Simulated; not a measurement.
The molecule AlH, closed-shell singlet (the spin of the measured ground state).

Seven points along R, fitted to fifth degree in 1/R; most abundant isotopes. Runs in def2 and cc sets follow the lowest solution found near the PBE0 minimum. The singlet is held restricted. HF and MP2 rows in def2 and cc sets belong to the determinant that coupled cluster picked by its CCSD energy.

Run with an electronic-structure code. Values without a source in brackets are computed.

Energies at HF/def2-TZVPP:

| R (Å) | E (hartree) |
|---|---|
| 1.547645 | -242.45564624 |
| 1.589248 | -242.45715632 |
| 1.627524 | -242.45778860 |
| 1.670791 | -242.45775974 |
| 1.714058 | -242.45706145 |
| 1.763983 | -242.45556234 |
| 1.822227 | -242.45304920 |

**Question.** With a reduced mass of 0.9715 u, find the minimum, the force constant and the constants.

**Answer.** A fifth-degree polynomial in 1/R puts the minimum at r_e = 1.6471 Å with force constant 171 N/m. Then ω_e = (1/2πc)√(k/μ) = 1728 cm⁻¹ and B_e = h/(8π²cμr_e²) = 6.396 cm⁻¹; the cubic and quartic terms give α_e = 0.17 and ω_e x_e = 25 cm⁻¹.

Doubts at one or more of the structures used: a restricted determinant that unrestricted orbitals would lower (HF/def2-TZVPP).
